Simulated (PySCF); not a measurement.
Gas-phase reaction: 2 SiHCl + 4 ClO → 2 SiCl3OH + O2

Energies from PySCF (xtb for GFN2), thermal terms from the rigid-rotor harmonic-oscillator model, ideal gas at 1 bar. † marks an energy on the PBE0/def2-TZVP geometry and frequencies; other levels use their own. Open shells (unrestricted): ClO (multiplicity 2, electronic degeneracy 4), O2 (multiplicity 3); the rest are closed-shell singlets. GFN2 has no spin-polarisation term. Spin-orbit splitting is ignored; it lowers the true energy and changes the entropy of ClO. B3LYP is the form with VWN-RPA correlation. SiHCl, SiCl3OH: computed as isolated molecules; such fragments, hydroxides, amides, oligomers or adducts are transient or little studied in the gas. The harmonic model lacks anharmonicity and excited electronic states, which grow with temperature; levels with a mode under 35 cm⁻¹ are left out. Internal rotation in SiCl3OH is treated as a harmonic vibration of one conformer, which makes the entropy rough.

```tsv
level	ΔE electronic, kJ	ΔH°(298 K), kJ	ΔS°(298 K), J/K	ΔG°(1400 K), kJ
B3LYP/def2-TZVP†	-2084	-2039	-500	-1364
BLYP/def2-TZVP†	-1969	-1924	-500	-1249
GFN2-xTB	-1843	-1804	-485	-1154
PBE/def2-SVP	-2155	-2111	-497	-1440
PBE/def2-TZVP†	-2074	-2029	-500	-1354
PBE0/def2-SVP†	-2259	-2214	-500	-1539
LDA/def2-TZVP†	-2264	-2219	-500	-1544
ωB97M-V/def2-TZVP†	-2215	-2170	-500	-1495
ωB97X-V/def2-TZVP†	-2226	-2181	-500	-1506
```
ΔH° is lowest at LDA/def2-TZVP† and highest at GFN2-xTB. No reference value is set beside these.
